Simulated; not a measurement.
Input:

Input:
```yaml
crystal:
  periodic: [false, false, false]
  atoms:
    - {symbol: O, position_ang: [-0.00000000, -0.00000000, -0.11563587]}
    - {symbol: H, position_ang: [0.00000000, 0.00000000, 0.92508692]}
basis:
  gaussian:
    orbitals: def2-TZVPD
hamiltonian:
  xc: {name: B3LYP}
total_charge: 1
magnetization: {spin_polarized: true, initial_magnetization: 2}
output: {forces: true}
```

Question: Which total energy does the run end on?

Answer: -75.28382 Eh (B3LYP/def2-TZVPD). The basis has 49 functions.
